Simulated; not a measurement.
`CCNCN` + H₂ → `CCNC` + NH₃  (hydrogenolysis of a C–N bond)

Computed with an electronic-structure code on PBE0-D4/def2-TZVP structures; ΔE is electronic, products minus reactants. CBS: MP2 limit from def2 TZ/QZ plus the TZ coupled-cluster correction, frozen cores. This one scheme is used for every species. Functionals use def2-TZVPP. Each species was taken in one conformer, which may not be the lowest.

```
species  PBE energy (Eh)
`CCNCN`       -229.61551
     H₂         -1.16614
 `CCNC`       -174.30272
    NH₃        -56.51059
```

(1) Work out ΔE.

Largest T1 diagnostic among the species: 0.009.

## Answers

(1) ΔE = (-174.30272) + (-56.51059) − (-229.61551) − (-1.16614) = -0.03166 Eh = -83.1 kJ/mol. CCSD(T)/CBS gives -83.0 kJ/mol.

The D4 term adds +7.7 kJ/mol with B3LYP and +4.3 kJ/mol with PBE0; it sums over pairs of atoms, weighted by their polarisabilities, and B3LYP, whose exchange is more repulsive, gets the larger term. In def2-TZVPP, CCSD(T) changes the Hartree–Fock value by +14.4 kJ/mol (the triples alone add +3.7 kJ/mol) and MP2 changes it by +15.5 kJ/mol.

B3LYP here is the variant with VWN-RPA as its local correlation; programs differ in this.

Wall times of runs on species here (2 to 15 atoms): PBE0-D4/def2-TZVPP single point (4 runs), 0.05 to 3.3 s each; CCSD(T)/def2-TZVPP single point (4 runs), 0.1 s to 14 min each. They ran on 2 to 4 threads of AMD EPYC 7R13 or Arm Neoverse V2 (where recorded). Some hosts were shared, so the times are rough. The program was a development build.
